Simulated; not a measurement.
A nudged elastic band was laid between two geometries of BClFH (4 atoms, charge 0, multiplicity 1).

Theory: RKS PBE0-D4/def2-SVPD.

| Item | Value |
| --- | --- |
| movable images | 5 |
| climbing image | yes |
| spring | 5.0 eV/Å² |
| optimiser | quadratic models (default) |
| start path | through a guess of the saddle point |
| force threshold | 0.05 eV/Å |
| iteration limit | 60 |
| end points | relaxed |

First end point:

```xyz
4
Properties=species:S:1:pos:R:3
B 0.253 0.000 0.190
H 0.213 0.000 1.388
F 1.408 0.000 -0.442
Cl -1.218 0.000 -0.756
```

Last end point:

```xyz
4
Properties=species:S:1:pos:R:3
B -0.590 0.000 -0.189
H 1.260 0.000 0.539
F 2.144 0.000 0.872
Cl -2.158 0.000 -0.843
```

Problem. What changes between the two ends?

Solution. Bonds broken: B1–H2, B1–F3. Bonds formed: H2–F3. BClFH becomes BCl + FH.

Problem. What energy profile does the band end with?

Solution. The forces met the threshold. The highest image is number 2 of 0 to 6, 108.4 kcal/mol above the first end and 15.0 kcal/mol above the last; the last end lies 93.4 kcal/mol above the first. Neighbouring images differ by up to 2.7 eV, so the band resolves the path poorly. A vibrational analysis at the climbing image gives one clearly imaginary mode, 1167i cm⁻¹: a first-order saddle point. The orbitals stay closed-shell, which can raise the energy where a bond breaks towards radicals; this wasn't checked here.

```csv
image,path coordinate (Å),energy (kcal/mol),B1–H2 (Å),B1–F3 (Å),H2–F3 (Å)
0,0.00,0.0,1.20,1.32,2.19
1,0.61,45.1,1.18,1.46,1.62
2,1.22,108.4,1.38,1.95,1.15
3,1.69,99.1,1.78,2.44,0.96
4,2.17,96.2,1.91,2.73,0.95
5,2.64,94.3,1.94,2.86,0.95
6,3.11,93.4,1.99,2.93,0.94
```

Problem. What is the geometry of the highest image?

Solution. 
```xyz
4
Properties=species:S:1:pos:R:3
B -0.400 0.000 0.415
H 0.866 0.000 0.959
F 1.508 0.000 0.009
Cl -1.318 0.000 -1.004
```

Run time: 51 s on 2 threads of Arm Neoverse V1, with other jobs on the host, peak memory 0.13 GiB.
